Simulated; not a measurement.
Debugging a rigid scan of one bond length of C₂H₃F, SMILES C=CF (unnamed code's Python interface).

`scan.py`:
```python
'''Stretching a bond of C2H3F, the rest held rigid.'''

import dft
import numpy as np

ECUT = 'def2-SVP'
FUNCTIONAL = 'hf'


def main() -> None:
    c2h3f = (
        dft.Crystal.molecule()
        .atom('C', (-0.5117, 0.0511, -0.4215))
        .atom('C', (0.4849, -0.0077, 0.3781))
        .atom('F', (0.9168, -1.2005, 0.7678))
        .atom('H', (-0.9924, -0.784, -0.792))
        .atom('H', (-0.9255, 1.0562, -0.7725))
        .atom('H', (1.0699, 0.8209, 0.7938))
    )

    symbols = [site.symbol for site in c2h3f.cartesian_sites]
    start = np.array([site.position_ang for site in c2h3f.cartesian_sites])
    axis = (start[2] - start[1]) / np.linalg.norm(start[2] - start[1])
    moving = [2]
    lengths, energies = [1.13, 1.22, 1.33, 1.46, 1.66, 1.99, 2.39, 2.92], []
    for length in lengths:
        xyz = start.copy()
        xyz[moving] += (length - np.linalg.norm(start[2] - start[1])) * axis
        point = dft.Crystal.molecule()
        for symbol, place in zip(symbols, xyz):
            point = point.atom(symbol, place.tolist())
        base = (
            point.calculation()
            .basis(ECUT)
            .functional(FUNCTIONAL)
            .spin('collinear')
        )
        report = base.run(threads=1).report
        energies.append(report['free_energy_ev'])
        print(f'r = {length:6.3f} A  E = {energies[-1]:.5f} eV  <S^2> = {abs(report["mean_field"]["state"]["spin_squared"]):.3f}')

    print('energy above the lowest point (eV):', [round(e - min(energies), 3) for e in energies])


if __name__ == '__main__':
    main()
```

```console
$ python scan.py
Traceback (most recent call last):
  File "scan.py", line 46, in <module>
    main()
    ~~~~^^
  File "scan.py", line 34, in main
    .basis(ECUT)
     ~~~~~^^^^^^
  ...
dft.errors.InputError: .basis: cutoff (an energy: a number in eV, or e.g. 30 * az.Ry) is a number, got 'def2-SVP'
$ echo $?
1
```
(Library frames cut from the traceback.)

Why does it end like this?

The fault: the basis name must go under gaussian=. The correction:

```diff
--- before
+++ after
@@ -5,3 +5,3 @@
 
-ECUT = 'def2-SVP'
+BASIS = 'def2-SVP'
 FUNCTIONAL = 'hf'
@@ -33,3 +33,3 @@
             point.calculation()
-            .basis(ECUT)
+            .basis(gaussian=BASIS)
             .functional(FUNCTIONAL)
```

The mended script runs so:

```console
$ python scan.py
r =  1.130 A  E = -4807.94324 eV  <S^2> = 0.000
r =  1.220 A  E = -4809.01488 eV  <S^2> = 0.000
r =  1.330 A  E = -4809.35817 eV  <S^2> = 0.000
r =  1.460 A  E = -4809.04021 eV  <S^2> = 0.000
r =  1.660 A  E = -4807.93684 eV  <S^2> = 0.000
r =  1.990 A  E = -4806.34892 eV  <S^2> = 0.695
r =  2.390 A  E = -4805.97007 eV  <S^2> = 1.062
r =  2.920 A  E = -4805.88031 eV  <S^2> = 1.150
energy above the lowest point (eV): [1.415, 0.343, 0.0, 0.318, 1.421, 3.009, 3.388, 3.478]
```

What to keep in mind:
- Total energies depend on the basis set; only differences at equal settings carry meaning.
- The rest of the molecule is held rigid at a force-field or estimated start geometry, and the basis set is modest; single-reference methods fail as a bond breaks.
- The expectation value of S² is noticeably off S(S+1) in at least one run, so that state is spin-contaminated.
- Hartree-Fock leaves correlation out, so bond, atomisation and ionisation energies come out well too low.
- Hardware and time: 8 s on 1 thread of Arm Neoverse V1, with other jobs on the host, peak memory 0.17 GiB.
